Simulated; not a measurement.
Program: an electronic-structure code.

Input:

```yaml
crystal:
  periodic: [false, false, false]
  atoms:
    - { symbol: Al, position_ang: [0.0264, -0.055508, 0.036174] }
    - { symbol: "N", position_ang: [-0.027355, -0.031209, 1.807209] }
    - { symbol: H, position_ang: [-0.830401, -0.191272, 2.399434] }
    - { symbol: H, position_ang: [0.790761, 0.155823, 2.371788] }
    - { symbol: H, position_ang: [1.37705, 0.222172, -0.71882] }
    - { symbol: O, position_ang: [-1.358371, -0.377474, -0.905134] }
    - { symbol: H, position_ang: [-2.219784, -0.569232, -0.522152] }
basis:
  gaussian: { orbitals: "6-31G*" }
hamiltonian:
  xc: cam_b3lyp
  dispersion: d4
md:
  timestep: 0.5
  n_steps: 25
  ensemble: nvt
  temperature: 200.0
  initial_velocities: maxwell_boltzmann
  seed: 180442
  friction: 0.05
```

Command:

```bash
$ dft run input.yaml --threads 1 --pin off --max-ram 2048MiB --backend cpu --events-out ev --progress --plain --runs-dir out
```

**Question.** Does this input run?

**Answer.** The program refused the input.

```
Error: YAML parse error: error: line 19 column 13: unknown variant `nvt`, expected one of nve, nve_milne, nvt_langevin, nvt_nose_hoover, npt_langevin
  --> <input>:19:13
   |
17 |   timestep: 0.5
18 |   n_steps: 25
19 |   ensemble: nvt
   |             ^ unknown variant `nvt`, expected one of nve, nve_milne, nvt_langevin, nvt_nose_hoover, npt_langevin
20 |   temperature: 200.0
21 |   initial_velocities: maxwell_boltzmann
```

Cost: the CAM-B3LYP-D4/6-31G* dynamics run behind this (7 atoms in its input) lasted 0.02 s of wall time on one thread of Intel Xeon 6975P-C (Granite Rapids). The host was shared with other jobs. The program was a development build.
